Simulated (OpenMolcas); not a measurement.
**UPBE/ANO-R1 (sfX2C) run of AlSiH4O (SMILES [AlH][O][SiH3])**

We compute the energy along one coordinate of AlSiH4O. 

The calculation is run with OpenMolcas 26.06.

3 further runs of the same task are left out: 3 set aside as unsound or not needed.

### Step 1. The structure to begin with

AlSiH4O has 7 atoms, charge 0, and is taken as a doublet. SMILES: `[AlH][O][SiH3]`. The shape is that of a PBE0-D4/def2-TZVP optimisation. This is one conformer, not always the lowest.

Bond lengths: Al1–O2 1.689 Å, O2–Si3 1.627 Å, Al1–H4 1.609 Å, Si3–H5 1.487 Å, Si3–H6 1.487 Å, Si3–H7 1.488 Å. Angles: Al1–O2–Si3 169.6°, O2–Al1–H4 116.0°, O2–Si3–H5 110.0°, O2–Si3–H6 110.2°, O2–Si3–H7 110.3°, H5–Si3–H6 108.8°, H5–Si3–H7 108.7°, H6–Si3–H7 108.8°.

### Step 2. An energy scan at UPBE/ANO-R1 (sfX2C)

point1.xyz reads:

```xyz
7
R = 1.448
Al    -1.737137    -1.488643    -0.330728
O     -0.496437    -0.353543    -0.176928
Si     0.777463     0.582457     0.206172
H     -2.580100    -1.352800    -1.500200
H      1.110963     1.478657    -0.932328
H      0.461463     1.416257     1.396572
H      1.964363    -0.260143     0.513872
```

mol.inp reads:

```
&GATEWAY
  Coord
  point1.xyz
  Basis
  ANO-R1
  Group
  NoSym

&SEWARD

&SCF
  UHF
  Spin
  2
  KSDFT
  PBE
  Iterations
  100
  PrOrbitals
  0
>>> ForEach K in (1, 2, 3, 4, 5, 6, 7, 8, 9)

&GATEWAY
  Coord
  $CurrDir/point$K.xyz
  Basis
  ANO-R1
  Group
  NoSym

&SEWARD

&SCF
  UHF
  Spin
  2
  KSDFT
  PBE
  Iterations
  100
  PrOrbitals
  0
  FileOrb
  $Project.UhfOrb
>>> EndDo
```

Launch:

```bash
$ export MOLCAS_MEM=1860
$ pymolcas mol.inp > mol.log
```

Log:

```text
--- Start Module: gateway ---

                                              &GATEWAY

                       available to each process: 1.9 GB of memory, 1 thread

++    Symmetry information:
      ---------------------

                    Character Table for C1

                             E
                    a        1  x, y, xy, Rz, z, xz, Ry, yz, Rx, I
--

++    Basis set information:
      ----------------------

      Basis set label: AL.ANO-R...4S3P1D.

      Electronic valence basis set:
      ------------------
      Associated Effective Charge  13.000000 au
      Associated Actual Charge     13.000000 au
      Nuclear Model: Finite nucleus - Gaussian distribution
        Gaussian exponent, Xi/bohr**(-2):  4.43360E+08

      Shell  nPrim  nBasis  Cartesian Spherical Contaminant
         s      16       4        X
         p      11       3        X
         d       7       1                 X

      Basis set label: O.ANO-R...3S2P1D.

      Electronic valence basis set:
      ------------------
      Associated Effective Charge   8.000000 au
      Associated Actual Charge      8.000000 au
      Nuclear Model: Finite nucleus - Gaussian distribution
        Gaussian exponent, Xi/bohr**(-2):  5.86314E+08

      Shell  nPrim  nBasis  Cartesian Spherical Contaminant
         s      13       3        X
         p       8       2        X
         d       4       1                 X

      Basis set label: SI.ANO-R...4S3P1D.

      Electronic valence basis set:
      ------------------
      Associated Effective Charge  14.000000 au
      Associated Actual Charge     14.000000 au
      Nuclear Model: Finite nucleus - Gaussian distribution
        Gaussian exponent, Xi/bohr**(-2):  4.34677E+08

      Shell  nPrim  nBasis  Cartesian Spherical Contaminant
         s      16       4        X
         p      11       3        X
         d       7       1                 X

      Basis set label: H.ANO-R...2S1P.

      Electronic valence basis set:
      ------------------
      Associated Effective Charge   1.000000 au
      Associated Actual Charge      1.000000 au
      Nuclear Model: Finite nucleus - Gaussian distribution
        Gaussian exponent, Xi/bohr**(-2):  2.12482E+09

      Shell  nPrim  nBasis  Cartesian Spherical Contaminant
         s       7       2        X
         p       4       1        X
--

++    Molecular structure info:
      -------------------------

                    ************************************************
                    **** Cartesian Coordinates / bohr, angstrom ****
                    ************************************************

     Center  Label                x              y              z                     x              y              z
        1      AL1             -3.282713      -2.813128      -0.624985             -1.737137      -1.488643      -0.330728
        2      O2              -0.938130      -0.668099      -0.334345             -0.496437      -0.353543      -0.176928
        3      SI3              1.469192       1.100684       0.389609              0.777463       0.582457       0.206172
        4      H4              -4.875682      -2.556422      -2.834967             -2.580100      -1.352800      -1.500200
        5      H5               2.099416       2.794257      -1.761845              1.110963       1.478657      -0.932328
        6      H6               0.872039       2.676338       2.639139              0.461463       1.416257       1.396572
        7      H7               3.712108      -0.491599       0.971077              1.964363      -0.260143       0.513872

                    ***************************************
                    *    InterNuclear Distances / bohr    *
                    ***************************************

               1 AL1           2 O2            3 SI3           4 H4            5 H5            6 H6
    1 AL1      0.000000
    2 O2       3.191032        0.000000
    3 SI3      6.239225        3.073744        0.000000
    4 H4       2.736324        5.032215        8.001859        0.000000
    5 H5       7.855095        4.822069        2.809648        8.856260        0.000000
    6 H6       7.619101        4.827378        2.810634        9.507045        4.570450        0.000000
    7 H7       7.540851        4.833218        2.811431        9.617672        4.567985        4.569929

               7 H7
    7 H7       0.000000

                    *******************************************
                    *    InterNuclear Distances / angstrom    *
                    *******************************************

               1 AL1           2 O2            3 SI3           4 H4            5 H5            6 H6
    1 AL1      0.000000
    2 O2       1.688622        0.000000
    3 SI3      3.301656        1.626556        0.000000
    4 H4       1.448000        2.662934        4.234401        0.000000
    5 H5       4.156737        2.551729        1.486802        4.686531        0.000000
    6 H6       4.031855        2.554538        1.487323        5.030911        2.418578        0.000000
    7 H7       3.990447        2.557629        1.487745        5.089453        2.417274        2.418302

               7 H7
    7 H7       0.000000

                    **************************************
                    *    Valence Bond Angles / degree    *
                    **************************************
                          Atom centers                 Phi
                      5 H5       3 SI3      6 H6       108.82
                      5 H5       3 SI3      7 H7       108.71
                      6 H6       3 SI3      7 H7       108.75
--

[... 57 lines left out ...]
      Nuclear repulsion energy =  132.26833232
[... 68 lines left out ...]
++ Convergence information
                               UHF PBE        iterations: Energy and convergence statistics
[... 16 lines left out ...]
       Convergence after  12 Iterations
[... 3 lines left out ...]
 *                                             SCF/KS-DFT Program, Final results                                             *
 *                                                       Final Results                                                       *
[... 94 lines left out ...]
      Title: Natural orbitals
[... 58 lines left out ...]
      Dipole Moment (debye):
[... 204 lines left out ...]
      Nuclear repulsion energy =  132.26833232
[... 68 lines left out ...]
++ Convergence information
                               UHF PBE        iterations: Energy and convergence statistics
[... 6 lines left out ...]
       Convergence after   2 Iterations
[... 3 lines left out ...]
 *                                             SCF/KS-DFT Program, Final results                                             *
 *                                                       Final Results                                                       *
[... 94 lines left out ...]
      Title: Natural orbitals
[... 78 lines left out ...]
      Dipole Moment (debye):
[... 206 lines left out ...]
      Nuclear repulsion energy =  127.26408545
[... 68 lines left out ...]
++ Convergence information
                               UHF PBE        iterations: Energy and convergence statistics
[... 12 lines left out ...]
       Convergence after   8 Iterations
[... 3 lines left out ...]
 *                                             SCF/KS-DFT Program, Final results                                             *
 *                                                       Final Results                                                       *
[... 40 lines left out ...]
      Charge            0.4794                 -0.6242                  0.0543                 -0.0033                  0.0329                  0.0309

                            H7
                     alpha        beta
      Total        0.4850      0.4850
      Total              0.9700

      Charge            0.0300

      Total electronic charge=   39.000000

      Total            charge=   -0.000000
--

++    Static properties:
      ------------------

      LoProp Charges per center

                   AL1      O2       SI3      H4       H5       H6       H7
      Nuclear     13.0000   8.0000  14.0000   1.0000   1.0000   1.0000   1.0000
      Electronic -12.6930  -8.5665 -13.5508  -0.9986  -1.0593  -1.0648  -1.0669

      Total        0.3070  -0.5665   0.4492   0.0014  -0.0593  -0.0648  -0.0669
--

++    Natural Bond Order analysis
      ---------------------------
      Based on LoProp computed density
      -------------------------------------------------------------------------------------
      Atom A       Atom B       Bond Order | Atom A       Atom B       Bond Order
        SI3          H5             0.792  |   SI3          H6             0.791
        SI3          H7             0.802  |
      -------------------------------------------------------------------------------------
      NBO located      4.770 electrons involved in    3 bonds.
      NBO located      0.996 non-bonded electrons on atom AL1
      NBO located      0.996 non-bonded electrons on atom AL1
      NBO located      1.000 non-bonded electrons on atom AL1
      NBO located      0.998 non-bonded electrons on atom AL1
      NBO located      1.000 non-bonded electrons on atom AL1
      NBO located      0.988 non-bonded electrons on atom O2
      NBO located      0.988 non-bonded electrons on atom O2
      NBO located      0.978 non-bonded electrons on atom O2
      NBO located      0.975 non-bonded electrons on atom SI3
      NBO located      1.000 non-bonded electrons on atom SI3
      NBO located      0.996 non-bonded electrons on atom SI3
      NBO located      0.992 non-bonded electrons on atom SI3
      NBO located      0.992 non-bonded electrons on atom SI3
      The remaining    3.734 electrons are to be considered as diffuse
--

++    Molecular orbitals:
      -------------------

      Title: Natural orbitals

      Molecular orbitals for symmetry species 1: a

          Orbital            1         2         3         4         5         6         7         8         9        10
          Energy          -65.5708  -55.4915  -18.7615   -5.0862   -3.9503   -3.4730   -3.4703   -3.4702   -2.5149   -2.5344
          Occ. No.          2.0000    2.0000    2.0000    2.0000    2.0000    2.0000    2.0000    2.0000    2.0000    2.0000

[... 69 lines of this table left out ...]
       70 H7     2pz        0.0000   -0.0000    0.0000    0.0001    0.0000   -0.0001   -0.0005   -0.0008   -0.0003    0.0001

          Orbital           11        12        13        14        15        16        17        18        19        20
          Energy           -2.5291   -0.8848   -0.4814   -0.3304   -0.3483   -0.4198   -0.2819   -0.2916   -0.2185    0.0012
          Occ. No.          2.0000    2.0000    2.0000    2.0000    2.0000    2.0000    2.0000    2.0000    2.0000    1.0000

[... 69 lines of this table left out ...]
       70 H7     2pz       -0.0000    0.0004    0.0032   -0.0066   -0.0040   -0.0011    0.0027    0.0004   -0.0003   -0.0001

          Orbital           21        22        23        24        25        26        27        28        29        30
          Energy            0.5308    0.2196    0.8510    0.8619    0.6278    0.4424    0.6505    0.6720    1.1778    1.9951
          Occ. No.          0.0000    0.0000    0.0000    0.0000    0.0000    0.0000    0.0000    0.0000    0.0000    0.0000

[... 69 lines of this table left out ...]
       70 H7     2pz        0.0011    0.0002   -0.0004    0.0033    0.0043    0.0029    0.0383   -0.0092    0.0204   -0.0011

          Orbital           31        32        33        34        35        36        37        38        39        40
          Energy            1.5218    1.1147    0.4087    0.0859    0.5789    0.5308    0.4158    0.5037    0.1892    0.5079
          Occ. No.          0.0000    0.0000    0.0000    0.0000    0.0000    0.0000    0.0000    0.0000    0.0000    0.0000

[... 69 lines of this table left out ...]
       70 H7     2pz        0.0350    0.0072   -0.0478   -0.0023   -0.0023    0.0219   -0.0522    0.0574    0.0099    0.0021

          Orbital           41        42        43        44        45        46        47        48        49        50
          Energy            0.9779    0.3690    1.4343    0.8619    1.2335    1.3006    1.0914    1.2410    1.8265    1.5021
          Occ. No.          0.0000    0.0000    0.0000    0.0000    0.0000    0.0000    0.0000    0.0000    0.0000    0.0000

[... 69 lines of this table left out ...]
       70 H7     2pz       -0.0186    0.0212    0.0286    0.0117    0.0985   -0.1504    0.1923   -0.0268   -0.0740   -0.4115

          Orbital           51        52        53        54        55        56        57        58        59        60
          Energy            1.2531    1.3765    0.8966    1.4706    1.3103    0.8322    1.7811    1.1250    1.0669    1.4743
          Occ. No.          0.0000    0.0000    0.0000    0.0000    0.0000    0.0000    0.0000    0.0000    0.0000    0.0000

[... 69 lines of this table left out ...]
       70 H7     2pz        0.0049    0.4311    0.4319    0.0785   -0.3907    0.2693   -0.0530   -0.1107    0.5231    0.1715

          Orbital           61        62        63        64        65        66        67        68
          Energy            1.5924    1.9831    1.4656    2.1173    3.4168    2.6908    0.8450    0.9991
          Occ. No.          0.0000    0.0000    0.0000    0.0000    0.0000    0.0000    0.0000    0.0000

[... 69 lines of this table left out ...]
       70 H7     2pz        0.0882   -0.0302    0.1881    0.0422   -0.0595   -0.0483    0.5906    0.0539
--

++    Molecular properties:
      ---------------------

      Charge (e):
                      =   -0.0000
      Dipole Moment (debye):
      Origin of the operator (angstrom)=    1.5121   -0.6892    2.6047
                   X=  5.1062E-02               Y= -3.5905E-02               Z=  9.1699E-02           Total=  1.1093E-01
      Quadrupole Moment (debye*angstrom):
      Origin of the operator (angstrom)=    1.5121   -0.6892    2.6047
                  XX= -3.7183E+01              XY= -2.8148E+00              XZ= -5.8641E-01              YY= -3.6473E+01
                  YZ= -3.8082E-01              ZZ= -3.4169E+01
      In traceless form (debye*angstrom)
                  XX= -1.8622E+00              XY= -4.2223E+00              XZ= -8.7962E-01              YY= -7.9658E-01
                  YZ= -5.7123E-01              ZZ=  2.6588E+00
--

--- Stop Module: scf /rc=_RC_ALL_IS_WELL_ ---
--- Module scf spent 8 seconds ---

>>> END FOREACH

.##################.
.# Happy landing! #.
.##################.

    Timing: Wall=219.86 User=199.88 System=18.75
```

Run time: 3.7 min. Hardware: 1 thread of Intel Xeon Platinum 8259CL at 2.50GHz (Skylake/Cascade Lake), shared host; peak memory 0.44 GiB.

The scan, from its lowest point:

```csv
H4–Al1 (Å),energy (kJ/mol)
1.448,19.8
1.609,0.0
1.769,7.4
2.011,39.5
2.332,85.3
2.734,120.2
3.217,133.2
3.860,135.6
4.826,136.4
```

### Step 3. Summary of results

Level: UPBE/ANO-R1 (sfX2C).

| quantity | value |
| --- | --- |
| lowest energy of the scan | -610.32776 Eh |
